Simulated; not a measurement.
C$_{4}$H$_{8}$O$_{2}$ (`CCC(=O)OC`), one more setting.

```yaml
crystal:
  periodic: [false, false, false]
  atoms:
    - {symbol: C, position_ang: [-0.066413, -2.316980, -0.172727]}
    - {symbol: C, position_ang: [0.727092, -1.006810, 0.046878]}
    - {symbol: C, position_ang: [-0.153788, 0.185161, 0.001715]}
    - {symbol: O, position_ang: [-1.360405, 0.162519, -0.107214]}
    - {symbol: O, position_ang: [0.541926, 1.343545, 0.129591]}
    - {symbol: C, position_ang: [-0.263496, 2.556208, 0.153040]}
    - {symbol: H, position_ang: [-0.682603, -2.265412, -1.083354]}
    - {symbol: H, position_ang: [0.591953, -3.116394, -0.238587]}
    - {symbol: H, position_ang: [-0.823439, -2.365137, 0.613010]}
    - {symbol: H, position_ang: [1.426782, -0.872349, -0.802845]}
    - {symbol: H, position_ang: [1.330243, -0.964957, 0.964429]}
    - {symbol: H, position_ang: [0.476874, 3.382044, 0.289412]}
    - {symbol: H, position_ang: [-0.732607, 2.693662, -0.770068]}
    - {symbol: H, position_ang: [-0.935330, 2.516657, 1.043202]}
basis:
  gaussian: {orbitals: STO-3G}
hamiltonian: {xc: {name: HF}}
correlation: {method: rpa}
scf: {lower_state_search: off}
```

```sh
$ dft run in.yaml --threads 2 --pin off --events-out ev --progress --plain --max-ram 32768MiB --backend cpu
```

It prints (some lines left out):

```
Functional definition: HF
543 factors; integrals over basis functions are off by at most 4.2e-5 eV
mean field evaluation 1: about -8211.2618 eV, gradient 3.8e1 eV
mean field evaluation 2: about -8211.6056 eV, gradient 3.8e1 eV
mean field evaluation 4: about -8216.4989 eV, gradient 3.4e0 eV
mean field evaluation 8: about -8216.5657 eV, gradient 1.6e-1 eV
mean field -8216.56576820 eV, -301.9532225931 hartree, gradient 2.1e-6 eV, S^2 0.000000; 0 other end points of the search recorded, 0 dependent functions left out
6 core orbitals not correlated: weight in the atoms' cores, before any rotation towards them, 1.000 or more for the frozen orbitals, at most 0.000 for the correlated occupied ones
reference -8216.56576820 eV, -301.9532225931 hartree; 18, 18 occupied and 14, 14 virtual orbitals, 543 factors
Total energy: -8226.79935878 eV, -302.3293001101 hartree
Checks for a lower state left out: stability, starts, cluster_reference, orbital_swaps, neighbouring_geometries, increment
```

Run time 0.5 s (2 threads of a server CPU on a shared host); peak host memory 0.5 GiB.
